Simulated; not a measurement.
A made-up structure of C3H4N (charge +1), singlet:

C1  (-0.739, 1.757, -0.794)
C2  (-0.184, 0.851, -0.245)
N3  (0.214, -1.390, 0.331)
C4  (0.479, -0.135, 0.400)
H5  (-1.244, 2.560, -1.291)
H6  (1.286, 0.176, 1.013)
H7  (0.788, -2.041, 0.866)
H8  (-0.559, -1.706, -0.255)
(Å)

It is relaxed with PBE-D4/def2-SVP and then PBE0-D4/def2-TZVP. Atoms count as bonded within 1.22 times the sum of their covalent radii (H–H: 0.88 Å). The end point is not checked to be a true minimum.

(1) Does its bonding change? (Judge from chemistry; the calculation decides.)

## Answers

(1) The calculation gives: No: no bond forms or breaks.

Where it ends: The first stage lowers the energy by 0.21 eV in 6 steps. It ends as C₃H₄N ([CH][C][CH][NH2]), total charge +1:
```tsv
atom	x (Å)	y (Å)	z (Å)
C1	-0.7612	1.7726	-0.8135
C2	-0.1979	0.8652	-0.2576
N3	0.2190	-1.3815	0.3334
C4	0.5022	-0.1271	0.4179
H5	-1.2684	2.5738	-1.3123
H6	1.3376	0.1563	1.0567
H7	0.7564	-2.0726	0.8439
H8	-0.5463	-1.7148	-0.2434
```

Labels in which every atom is bracketed show which atoms are joined, not bond orders.

For scale, one of the runs: PBE0-D4/def2-TZVP relaxation, 148 basis functions, launched by `dft run in.yaml --threads 2 --pin off --events-out ev --progress --plain --max-ram 4352MiB`. Hardware: 2 CPU threads of an Arm Neoverse V2, shared host. Wall time about 12 s.
